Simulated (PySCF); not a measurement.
Results of EOM-CCSD (GTH pseudopotentials, Gaussian basis, TZ basis; PySCF) for rock-salt MgO.

The same calculation (at the measured cell, 9.307 Å³/atom) with different numerical settings; throughout: k mesh 2×2×2:

```
run  orbitals correlated  gap over the k-points evaluated (eV)    rough time
---  -------------------  ------------------------------------  ------------
1                     14                                 6.152   10 core-min
2                     27                                 6.092  100 core-min
3                     40                                     …      5 core-h
```

Problem. Complete the blanks.

Solution. 
- 3, gap over the k-points evaluated (eV): 6.191

In the column gap over the k-points evaluated (eV) the first row differs from the last by -0.039 and the next to last by -0.099.

The last row is no converged limit: other settings stay fixed.
